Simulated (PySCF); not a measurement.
Method: M06-2X/def2-TZVP // PBE0-D3(BJ)/def2-TZVP (PySCF). All species are isolated molecules in the gas phase. 

Reference species (SMILES): `C=C(C)C` (neutral, multiplicity 1).

```
Item                      Value
----------------------  -------
HOMO–LUMO gap           9.71 eV
S1 oscillator strength    0.001
```

Changed species: `C/C=C/C`.

Question: Give the shifts of the HOMO–LUMO gap and S1 oscillator strength.

Answer: the HOMO–LUMO gap rises by 0.05 eV, to 9.76 eV; the S1 oscillator strength hardly moves.
